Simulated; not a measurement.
The input, for the program:

```yaml
crystal:
  periodic: [false, false, false]
  atoms:
    - {symbol: Al, position_ang: [0.000000, 0.000000, -0.106402]}
    - {symbol: H, position_ang: [0.000000, -0.345158, 1.724420]}
    - {symbol: H, position_ang: [0.000000, 0.345160, 1.724420]}
    - {symbol: H, position_ang: [0.000000, 1.378631, -0.300290]}
    - {symbol: H, position_ang: [0.000000, -1.378631, -0.300289]}
basis:
  gaussian: {orbitals: cc-pVDZ}
total_charge: 1
magnetization: {spin_polarized: true, initial_magnetization: 0}
correlation: {method: bccd, electrons: all}
accuracy: high
output: {forces: true}
```

```sh
$ dft run in.yaml --threads 1 --pin off --events-out ev --progress --plain --max-ram 2393MiB
```

Output:

```
821 factors; integrals over basis functions are off by at most 3.3e-9 eV
mean field evaluation 1: about -6636.1436 eV, gradient 6.5e0 eV
mean field evaluation 2: about -6636.1442 eV, gradient 6.5e0 eV
mean field evaluation 4: about -6636.6056 eV, gradient 1.1e-1 eV
mean field evaluation 8: about -6636.6056 eV, gradient 1.5e-4 eV
mean field -6636.60559257 eV, -243.8907570740 hartree, gradient 9.0e-8 eV, S^2 0.000000; 0 other end points of the search recorded, 0 dependent functions left out
reference -6636.60559257 eV, -243.8907570740 hartree; 8, 8 occupied and 30, 30 virtual orbitals, 821 factors
second order -2.29740087 eV of doubles, -0.00000000 eV of singles
cycle   1  -2.77758055 eV  change   -4.8e-1 eV  update   4.7e-2
cycle   2  -2.95422044 eV  change   -1.8e-1 eV  update   1.5e-2
cycle   3  -2.95549368 eV  change   -1.3e-3 eV  update   3.0e-3
cycle   4  -2.95541191 eV  change    8.2e-5 eV  update   8.9e-4
cycle   5  -2.95522090 eV  change    1.9e-4 eV  update   2.6e-4
cycle   6  -2.95516865 eV  change    5.2e-5 eV  update   6.2e-5
cycle   7  -2.95519117 eV  change   -2.3e-5 eV  update   1.8e-5
cycle   8  -2.95519627 eV  change   -5.1e-6 eV  update   4.5e-6
cycle   9  -2.95519478 eV  change    1.5e-6 eV  update   1.0e-6
cycle  10  -2.95519510 eV  change   -3.2e-7 eV  update   3.0e-7
cycle  11  -2.95519506 eV  change    4.0e-8 eV  update   8.6e-8
cycle  12  -2.95519507 eV  change   -4.2e-9 eV  update   2.3e-8
cycle  13  -2.95519506 eV  change    7.0e-9 eV  update   1.1e-8
cycle  14  -2.95519495 eV  change    1.2e-7 eV  update   5.0e-8
cycle  15  -2.95519491 eV  change    3.5e-8 eV  update   1.5e-8
cycle  16  -2.95519491 eV  change    2.9e-9 eV  update   3.2e-9
cycle  17  -2.95519491 eV  change  -6.9e-10 eV  update  8.4e-10
the calculation of the forces begins
mean field evaluation 16: about -6636.6056 eV, gradient 2.9e-2 eV
Total energy: -6639.56078748 eV, -243.9993584838 hartree
Atom 0 at     0.000000     0.000000    -0.106402 Å, force    -0.000000     0.000000     0.013356 eV/Å
Atom 1 at     0.000000    -0.345158     1.724420 Å, force     0.000000    -3.653156     0.568007 eV/Å
Atom 2 at     0.000000     0.345160     1.724420 Å, force     0.000000     3.653156     0.568007 eV/Å
Atom 3 at     0.000000     1.378631    -0.300290 Å, force     0.000000     3.344838    -0.574686 eV/Å
Atom 4 at     0.000000    -1.378631    -0.300289 Å, force    -0.000000    -3.344838    -0.574686 eV/Å
Dipole moment:     0.000000    -0.000000     0.254138 e Å
```

Forces (eV/Å):
```
Al   0.000  0.000  0.013
H    0.000 -3.653  0.568
H    0.000  3.653  0.568
H    0.000  3.345 -0.575
H    0.000 -3.345 -0.575
```

Ran on 1 thread of Arm Neoverse V2, shared host: 8 s wall, 0.27 GiB peak host memory.
